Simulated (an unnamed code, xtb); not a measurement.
Pulling on the C1–C2 bond in C2H6 (SMILES CC) (multiplicity 1 held, fragments rigid). Energies count from the point at 1.526 Å.
Geometry at that point (charge 0, multiplicity 1):
```csv
atom,x (Å),y (Å),z (Å)
C,-0.7587,0.0812,-0.0131
C,0.7587,-0.0812,0.0131
H,-1.2187,-0.6010,-0.7308
H,-1.0444,1.0969,-0.2942
H,-1.1970,-0.1254,0.9654
H,1.0444,-1.0969,0.2942
H,1.2187,0.6010,0.7308
H,1.1970,0.1254,-0.9654
```

Restricted levels (R-, RO-) in cc, def2 and unpolarised 6-31G sets keep to the state of the molecule at rest. U- levels take the lowest unrestricted solution at each point, which mixes spins at long bonds. Active spaces are followed from a long bond inwards. Curves can end on different states.

Frozen-core correlation.

The values were computed with the unnamed code; xtb for the GFN methods. Each number belongs to the level named beside it. The GFN methods have no spin term and hold the electronic entropy of 300 K.

```tsv
level	energy at R = 4.884 Å (kJ/mol)
GFN2-xTB	612.1
U-r2SCAN/cc-pVTZ	450.9
R-B3LYP/cc-pVTZ	645.8
R-wB97X-V/cc-pVTZ	?
U-MP2/cc-pVTZ	490.4
R-SCS-MP2/cc-pVTZ	464.9
U-SCS-MP2/cc-pVTZ	485.4
R-CCSD(T)/cc-pVTZ	421.1
FIC-MRCISD+Q on CASSCF(2,2)/cc-pVTZ	469.6
```

At so long a bond restricted coupled cluster breaks down and its curve can turn over: the R-CCSD(T) value, which lies below the multireference FIC-MRCISD+Q one, shows a failure of the method and is not the bond's true energy.

Problem. Complete the blanks.

Solution. 
- R-wB97X-V/cc-pVTZ, energy at R = 4.884 Å (kJ/mol): 799.1

Doubts at one or more of the structures used: a spin-contaminated determinant (U-r2SCAN/cc-pVTZ, U-MP2/cc-pVTZ, U-SCS-MP2/cc-pVTZ); a restricted determinant that unrestricted orbitals would lower (R-B3LYP/cc-pVTZ, R-wB97X-V/cc-pVTZ, R-SCS-MP2/cc-pVTZ, R-CCSD(T)/cc-pVTZ); other coupled-cluster roots lie near (R-CCSD(T)/cc-pVTZ).
